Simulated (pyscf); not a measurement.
## Substitution at P: `[SiH3][PH2]` + `[H]` [doublet] → `[PH3]` + `[SiH3]` [doublet]

Gas phase, doublet surface, charge 0. Bonds broken: P1–Si2. Bonds formed: P1–H4. Optimised with ωB97X-D3(BJ)/def2-SVP in PySCF. Correlated levels are frozen-core, on RHF or UHF. ΔMP2 is the change of the MP2 total energy from the triple- to the quadruple-zeta basis.

Transition state (Å):

```xyz
8

P      0.1569     0.7976     1.0506
Si    -0.2883    -1.2216     0.1242
H      0.6268     1.7807     0.1279
H     -1.1456     0.8395    -0.1130
H     -0.0635    -1.0655    -1.3360
H      0.6009    -2.3092     0.6457
H     -1.6985    -1.5354     0.4704
H     -0.9099     1.3323     1.8341
```

One imaginary mode, 817i cm⁻¹; descent along it reached the two sides named.

```csv
bond,change,reactant side (Å),saddle,product side
P1–Si2,breaks,2.269,2.266,3.1
P1–H4,forms,3.9,1.747,1.421
```

Electronic energies relative to the separated reactants (kcal/mol):

```
level                             barrier  reaction energy  reverse barrier
--------------------------------  -------  ---------------  ---------------
ωB97X-D3(BJ)/def2-TZVP               11.1             -8.1             19.2
PBE/def2-TZVP                         6.7            -12.7             19.4
r²SCAN/def2-TZVP                      6.2            -14.5             20.7
B3LYP-D3(BJ)/def2-TZVP                7.7            -15.1             22.8
PBE0-D3(BJ)/def2-TZVP                 8.3            -11.3             19.6
M06-2X/def2-TZVP                     12.2            -14.2             26.4
ωB97M-D3(BJ)/def2-TZVP               11.6            -12.6             24.2
HF/def2-TZVP                         25.1            -14.2             39.2
MP2/def2-QZVPP                       15.5             -9.8             25.3
CCSD/def2-TZVPP                      13.5            -15.8             29.3
CCSD(T)/def2-TZVPP                   12.9            -14.4             27.3
CCSD(T)/def2-TZVPP + ΔMP2(QZVPP)     11.8            -13.6             25.4
```

With CCSD(T)/def2-TZVPP + ΔMP2(QZVPP) energies and thermal terms (ideal gas, 1 atm, RRHO with modes under 100 cm⁻¹ raised to 100, one conformer, R ln 2 for rigid chiral ones), in kcal/mol:

| T (K) | ΔH‡ | ΔG‡ | ΔH | ΔG |
|---|---|---|---|---|
| 298 | 12.2 | 19.3 | -11.7 | -14.1 |
| 600 | 11.5 | 26.8 | -13.0 | -16.1 |
| 900 | 11.1 | 34.5 | -14.4 | -17.3 |
| 1200 | 10.7 | 42.4 | -15.6 | -18.1 |

The same reactants have a lower exit, to H₃Si–PH• + H₂ (barrier +2.9 kcal/mol at ωB97M-D3(BJ), against +11.6 kcal/mol here). This is the saddle that the search found; another between the same sides may lie lower. The angle at the attacked P is 67° (front-side attack). The CCSD(T) − MP2 part came from the unnamed code, without density fitting, on the same reference.
